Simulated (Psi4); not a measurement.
# SiH2F2 (SMILES F[SiH2]F) at wB97X/aug-cc-pVDZ

Aim: the vertical electron affinity of SiH2F2 at wB97X/aug-cc-pVDZ, from 2 runs. 

The calculation is run with Psi4 1.11.

**1. Starting point**

SiH2F2: 5 atoms, total charge 0, spin state singlet. SMILES: `F[SiH2]F`. The coordinates come from a PBE0-D4/def2-TZVP relaxation.

Bond lengths: F1–Si2 1.586 Å, Si2–F3 1.586 Å, Si2–H4 1.474 Å, Si2–H5 1.474 Å. Angles: F1–Si2–F3 108.0°, F1–Si2–H4 108.5°, F1–Si2–H5 108.5°, F3–Si2–H4 108.5°, F3–Si2–H5 108.5°, H4–Si2–H5 114.6°.

**2. The energy at wB97X/aug-cc-pVDZ**

Contents of job.inp:

```
memory 1.6 GB

molecule system {
  0 1
  F     -2.03903339     1.01705060     1.85329220
  Si    -0.00986437    -0.00102045    -0.10221529
  F      2.35767900    -0.98377252     1.44924986
  H     -1.11582658    -2.15190673    -1.48589165
  H      0.80704534     2.11966800    -1.71445403
  units bohr
  symmetry c1
}

set globals {
  basis aug-cc-pVDZ
  puream true
  e_convergence 1e-09
  d_convergence 1e-08
  scf_type pk
  dft_radial_points 99
  dft_spherical_points 590
}

e_tot, wfn = energy('wb97x', return_wfn=True)
oeprop(wfn, 'DIPOLE', 'MAYER_INDICES', 'LOWDIN_CHARGES', title='WB97X')
```

On the command line:

```
$ psi4 job.inp job.out -n 1
```

job.out, cut to the lines that bear on the results:

```text
[...]
  Running in c1 symmetry.
[...]
  Nuclear repulsion =  118.741930786793503
[...]
  Multiplicity = 1
[...]
  Nalpha       = 17
  Nbeta        = 17
[...]
    Number of basis functions: 91
[...]
   @RKS iter   1:  -490.37934014971688   -5.51420e-01   5.46431e-03 DIIS/ADIIS
[...]
   @RKS iter  10:  -490.46103201998261   -2.72848e-12   6.86387e-09 DIIS
[...]
    Orbital Energies [Eh]
    ---------------------
    Doubly Occupied:
       1A    -66.240698     2A    -24.774921     3A    -24.774919
       4A     -5.478445     5A     -3.837511     6A     -3.835051
       7A     -3.831769     8A     -1.346347     9A     -1.326930
      10A     -0.711689    11A     -0.619452    12A     -0.604230
      13A     -0.599554    14A     -0.556641    15A     -0.543474
      16A     -0.530236    17A     -0.454680
[...]
  @RKS Final Energy:  -490.46103201998261
   => Energetics <=
    Nuclear Repulsion Energy =            118.7419307867935032
    One-Electron Energy =                -916.9832337749609223
    Two-Electron Energy =                 339.2874231846258795
    DFT Exchange-Correlation Energy =     -31.5071522164411242
    Empirical Dispersion Energy =           0.0000000000000000
    VV10 Nonlocal Energy =                  0.0000000000000000
    Total Energy =                       -490.4610320199826106
[...]
 Multipole Moments:
 ------------------------------------------------------------------------------------
     Multipole            Electronic (a.u.)      Nuclear  (a.u.)        Total (a.u.)
 ------------------------------------------------------------------------------------
 L = 1.  Multiply by 2.5417464519 to convert [e a0] to [Debye]
 Dipole X            :          0.2511521           -0.3127915           -0.0616394
 Dipole Y            :          0.0262400           -0.0326621           -0.0064221
 Dipole Z            :          2.6031476           -3.2418887           -0.6387411
 Magnitude           :                                                    0.6417405
[...]
```

Wall time 10 s (1 thread of AMD EPYC 9R45 (Zen 5), shared host); peak memory 0.84 GiB.

**3. The doublet anion**

Contents of job.json:

```json
{
 "schema_name": "qcschema_input",
 "schema_version": 1,
 "molecule": {
  "schema_name": "qcschema_molecule",
  "schema_version": 2,
  "symbols": ["F", "Si", "F", "H", "H"],
  "geometry": [-2.03903339, 1.0170506, 1.8532922, -0.00986437, -0.00102045, -0.10221529, 2.357679, -0.98377252, 1.44924986, -1.11582658, -2.15190673, -1.48589165, 0.80704534, 2.119668, -1.71445403],
  "molecular_charge": -1,
  "molecular_multiplicity": 2,
  "fix_symmetry": "c1",
  "fix_com": true,
  "fix_orientation": true
 },
 "driver": "energy",
 "model": {
  "method": "wb97x",
  "basis": "aug-cc-pVDZ"
 },
 "keywords": {
  "reference": "uks",
  "puream": true,
  "e_convergence": 1e-09,
  "d_convergence": 1e-08,
  "scf_type": "pk",
  "dft_radial_points": 99,
  "dft_spherical_points": 590,
  "maxiter": 100,
  "scf_properties": ["MAYER_INDICES", "WIBERG_LOWDIN_INDICES", "LOWDIN_CHARGES"]
 }
}
```

On the command line:

```
$ psi4 --qcschema job.json -n 1 --memory 1600MB
```

stdout, cut to the lines that bear on the results:

```text
[...]
  Running in c1 symmetry.
[...]
  Nuclear repulsion =  118.741930786793503
[...]
  Multiplicity = 2
[...]
  Nalpha       = 18
  Nbeta        = 17
[...]
    Number of basis functions: 91
[...]
   @UKS iter   1:  -490.25730056995258   -4.29380e-01   6.22986e-03 DIIS/ADIIS
[...]
   @UKS iter  14:  -490.41356285225260   -8.81073e-12   9.95100e-09 DIIS
[...]
   @S^2 Observed:                7.505794624E-01
[...]
    Orbital Energies [Eh]
    ---------------------
    Alpha Occupied:
       1A    -66.077692     2A    -24.618178     3A    -24.618177
       4A     -5.315145     5A     -3.673856     6A     -3.671958
       7A     -3.668755     8A     -1.190990     9A     -1.171609
      10A     -0.555038    11A     -0.465544    12A     -0.448058
      13A     -0.443993    14A     -0.402156    15A     -0.388807
      16A     -0.373686    17A     -0.294462    18A      0.045400
    Alpha Virtual:
      19A      0.147053    20A      0.163845    21A      0.168072
      22A      0.200920    23A      0.239150    24A      0.263013
      25A      0.269787    26A      0.320827    27A      0.329574
[...]
  @UKS Final Energy:  -490.41356285225260
   => Energetics <=
    Nuclear Repulsion Energy =            118.7419307867935032
    One-Electron Energy =                -922.3235358834483577
    Two-Electron Energy =                 344.6930060523775978
    DFT Exchange-Correlation Energy =     -31.5249638079753822
    Empirical Dispersion Energy =           0.0000000000000000
    VV10 Nonlocal Energy =                  0.0000000000000000
    Total Energy =                       -490.4135628522525963
[...]
 Multipole Moments:
 ------------------------------------------------------------------------------------
     Multipole            Electronic (a.u.)      Nuclear  (a.u.)        Total (a.u.)
 ------------------------------------------------------------------------------------
 L = 1.  Multiply by 2.5417464519 to convert [e a0] to [Debye]
 Dipole X            :         -2.3840429            2.4209281            0.0368852
 Dipole Y            :         -0.2492254            0.2529777            0.0037523
 Dipole Z            :        -24.7110272           25.0915188            0.3804916
 Magnitude           :                                                    0.3822937
[...]
```

The result, in JSON:

```text
{
 "driver": "energy",
 "model": {
  "method": "wb97x",
  "basis": "aug-cc-pVDZ"
 },
 "success": true,
 "return_result": -490.4135628522526,
 "properties": {
  "calcinfo_nbasis": 91,
  "calcinfo_nmo": 91,
  "calcinfo_nalpha": 18,
  "calcinfo_nbeta": 17,
  "calcinfo_natom": 5,
  "nuclear_repulsion_energy": 118.7419307867935,
  "return_energy": -490.4135628522526,
  "scf_one_electron_energy": -922.3235358834484,
  "scf_two_electron_energy": 344.6930060523776,
  "scf_xc_energy": -31.524963807975382,
  "scf_dipole_moment": [0.036885214137516, 0.0037523195458269154, 0.3804915956419066],
  "scf_total_energy": -490.4135628522526,
  "scf_iterations": 14
 }
}
```

Run time: 18 s. Hardware: 1 thread of AMD EPYC 9R45 (Zen 5), shared host; peak memory 0.85 GiB.

**4. Results**

Level: wB97X/aug-cc-pVDZ.

| quantity | value |
| --- | --- |
| singlet SiH2F2: total energy | -490.46103 Eh |
| singlet SiH2F2: dipole moment | 1.63 D |
| singlet SiH2F2: HOMO energy | -12.37 eV |
| singlet SiH2F2: LUMO energy | 1.41 eV |
| singlet SiH2F2: HOMO–LUMO gap | 13.78 eV |
| doublet anion: total energy | -490.41356 Eh |
| doublet anion: HOMO energy (highest over α and β) | 1.24 eV |
| doublet anion: LUMO energy (lowest over α and β) | 4.00 eV |
| doublet anion: ⟨S²⟩ | 0.751 |
| vertical electron affinity (to the doublet anion) | -1.292 eV |

What this shows: The anion lies 1.29 eV (125 kJ/mol) above the neutral: the electron isn't bound at this level, and such a value depends on the basis. The HOMO (doublet anion) lies at positive energy, 1.24 eV; only total energies tell whether the electron is bound.
